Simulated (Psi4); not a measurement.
# C3HO (SMILES [C]#CC=O): UHSE06/def2-SVPD

Aim: the vertical electron affinity of C3HO at UHSE06/def2-SVPD, from 2 runs. 

The results are computed with Psi4 1.11.

1 further run of the same task is left out (it didn't finish).

## 1. Starting point

C3HO: 5 atoms, total charge 0, spin state doublet. SMILES: `[C]#CC=O`. Geometry: relaxed at GFN2-xTB.

Bond lengths: C1–C2 1.204 Å, C2–C3 1.433 Å, C3–O4 1.192 Å, C3–H5 1.109 Å. Angles: C1–C2–C3 173.2°, C2–C3–O4 126.8°, C2–C3–H5 109.9°, O4–C3–H5 123.3°.

## 2. A single-point energy at UHSE06/def2-SVPD

Input file calc.dat:

```
memory 1600 mb

molecule {
  0 2
  C      0.611360    -1.277770     1.466310
  C      0.305480    -0.490630     0.608040
  C     -0.201080     0.357310    -0.429660
  O     -1.240360     0.243230    -1.001700
  H      0.524600     1.167860    -0.642990
  units angstrom
  symmetry c1
}

set globals {
  reference uks
  puream true
  e_convergence 1e-09
  d_convergence 1e-08
  scf_type pk
  dft_radial_points 99
  dft_spherical_points 590
  maxiter 200
}

e = energy('hse06/def2-SVPD')
```

On the command line:

```
$ psi4 -n 1 calc.dat calc.out
```

calc.out:

```text
[...]
  Running in c1 symmetry.
[...]
  Nuclear repulsion =   83.323084733669958
[...]
  Multiplicity = 2
[...]
  Nalpha       = 14
  Nbeta        = 13
[...]
    Number of basis functions: 91
[...]
   @UKS iter   1:  -189.39785929416277   -3.19696e-01   6.83838e-03 DIIS/ADIIS
[...]
   @UKS iter  19:  -189.58975249113962    1.29774e-10   9.17297e-09 DIIS
[...]
   @S^2 Observed:                7.922330994E-01
[...]
    Orbital Energies [Eh]
    ---------------------
    Alpha Occupied:
       1A    -19.238598     2A    -10.354725     3A    -10.320571
       4A    -10.268547     5A     -1.094225     6A     -0.817042
       7A     -0.699891     8A     -0.545932     9A     -0.484987
      10A     -0.442297    11A     -0.430807    12A     -0.338705
      13A     -0.336817    14A     -0.299164
    Alpha Virtual:
      15A     -0.110575    16A     -0.016986    17A      0.017926
      18A      0.061780    19A      0.064485    20A      0.087383
      21A      0.101246    22A      0.104040    23A      0.134435
      24A      0.147274    25A      0.179231    26A      0.181683
[...]
  @UKS Final Energy:  -189.58975249113962
   => Energetics <=
    Nuclear Repulsion Energy =             83.3230847336699583
    One-Electron Energy =                -421.0897697696614728
    Two-Electron Energy =                 167.4483222208009465
    DFT Exchange-Correlation Energy =     -19.2713896759490808
    Empirical Dispersion Energy =           0.0000000000000000
    VV10 Nonlocal Energy =                  0.0000000000000000
    Total Energy =                       -189.5897524911396204
[...]
 Multipole Moments:
 ------------------------------------------------------------------------------------
     Multipole            Electronic (a.u.)      Nuclear  (a.u.)        Total (a.u.)
 ------------------------------------------------------------------------------------
 L = 1.  Multiply by 2.5417464519 to convert [e a0] to [Debye]
 Dipole X            :          0.1082147            0.6764440            0.7846587
 Dipole Y            :         -1.1725370            1.3069473            0.1344103
 Dipole Z            :          1.0537154           -0.6621062            0.3916092
 Magnitude           :                                                    0.8871940
[...]
```

It took 65 s on 1 thread of Intel Xeon Platinum 8488C (Sapphire Rapids), shared host; peak memory 0.77 GiB.

## 3. The singlet anion: energy and gradient at HSE06/def2-SVPD

Input file c3ho.xyz:

```xyz
5
C3HO
C      0.611360    -1.277770     1.466310
C      0.305480    -0.490630     0.608040
C     -0.201080     0.357310    -0.429660
O     -1.240360     0.243230    -1.001700
H      0.524600     1.167860    -0.642990
```

Input file run.py:

```python
import psi4

psi4.set_memory('1600 MB')
psi4.set_num_threads(1)
psi4.core.set_output_file('output.dat', False)

with open('c3ho.xyz') as f:
    atoms = ''.join(f.readlines()[2:])
m = psi4.geometry('-1 1\n' + atoms + 'symmetry c1')

options = {'basis': 'def2-SVPD', 'reference': 'rks', 'puream': True, 'e_convergence': 1e-09, 'd_convergence': 1e-08, 'scf_type': 'pk', 'dft_radial_points': 99, 'dft_spherical_points': 590}
psi4.set_options(options)

E = psi4.gradient('hse06')
print('gradient / Eh bohr^-1')
print(E.np.round(6))
```

On the command line:

```
$ python run.py
```

output.dat:

```text
[...]
  Running in c1 symmetry.
[...]
  Nuclear repulsion =   83.323084733669958
[...]
  Multiplicity = 1
[...]
  Nalpha       = 14
  Nbeta        = 14
[...]
    Number of basis functions: 91
[...]
   @RKS iter   1:  -189.40905075951451   -3.30887e-01   7.95512e-03 ADIIS/DIIS
[...]
   @RKS iter  12:  -189.72102974606818    1.89061e-10   4.47223e-09 DIIS
[...]
    Orbital Energies [Eh]
    ---------------------
    Doubly Occupied:
       1A    -19.023402     2A    -10.138506     3A     -9.981244
       4A     -9.973017     5A     -0.885824     6A     -0.546959
       7A     -0.447565     8A     -0.327710     9A     -0.282700
      10A     -0.235731    11A     -0.095954    12A     -0.068622
      13A     -0.057469    14A     -0.042896
[...]
  @RKS Final Energy:  -189.72102974606818
   => Energetics <=
    Nuclear Repulsion Energy =             83.3230847336699583
    One-Electron Energy =                -427.8092908468884730
    Two-Electron Energy =                 174.2649514098814336
    DFT Exchange-Correlation Energy =     -19.4997750427311374
    Empirical Dispersion Energy =           0.0000000000000000
    VV10 Nonlocal Energy =                  0.0000000000000000
    Total Energy =                       -189.7210297460681829
[...]
 Multipole Moments:
 ------------------------------------------------------------------------------------
     Multipole            Electronic (a.u.)      Nuclear  (a.u.)        Total (a.u.)
 ------------------------------------------------------------------------------------
 L = 1.  Multiply by 2.5417464519 to convert [e a0] to [Debye]
 Dipole X            :         -1.0219859            0.6764440           -0.3455419
 Dipole Y            :          0.0978976            1.3069473            1.4048449
 Dipole Z            :         -0.7403092           -0.6621062           -1.4024155
 Magnitude           :                                                    2.0148840
[...]
  -Total Gradient:
     Atom            X                  Y                   Z
    ------   -----------------  -----------------  -----------------
       1       -0.029730640533     0.061347340237    -0.070675557682
       2        0.036719351636    -0.061375130110     0.075228647173
       3       -0.053585880381     0.015104717912    -0.047234583157
       4        0.047327289794    -0.002084380951     0.032208168897
       5       -0.000719576541    -0.012981443018     0.010470703355
[...]
```

The script printed:

```text
gradient / Eh bohr^-1
[[-0.029731  0.061347 -0.070676]
 [ 0.036719 -0.061375  0.075229]
 [-0.053586  0.015105 -0.047235]
 [ 0.047327 -0.002084  0.032208]
 [-0.00072  -0.012981  0.010471]]
```

Wall time 44 s (1 thread of Intel Xeon Platinum 8488C (Sapphire Rapids), shared host); peak memory 0.76 GiB.

## 4. Outcome

At UHSE06/def2-SVPD:

```
                                                            quantity          value
                                          doublet C3HO: total energy  -189.58975 Eh
                                         doublet C3HO: dipole moment         2.26 D
                    doublet C3HO: HOMO energy (highest over α and β)       -8.14 eV
                     doublet C3HO: LUMO energy (lowest over α and β)       -5.79 eV
                                                  doublet C3HO: ⟨S²⟩          0.792
                                         singlet anion: total energy  -189.72103 Eh
                                          singlet anion: HOMO energy       -1.17 eV
                                          singlet anion: LUMO energy        3.34 eV
singlet anion: HOMO–LUMO gap (to an unbound level, set by the basis)        4.50 eV
                             singlet anion: largest force on an atom     5.338 eV/Å
                   vertical electron affinity (to the singlet anion)       3.572 eV
```

**Reading.** At fixed nuclei the extra electron is bound by 3.57 eV (345 kJ/mol).
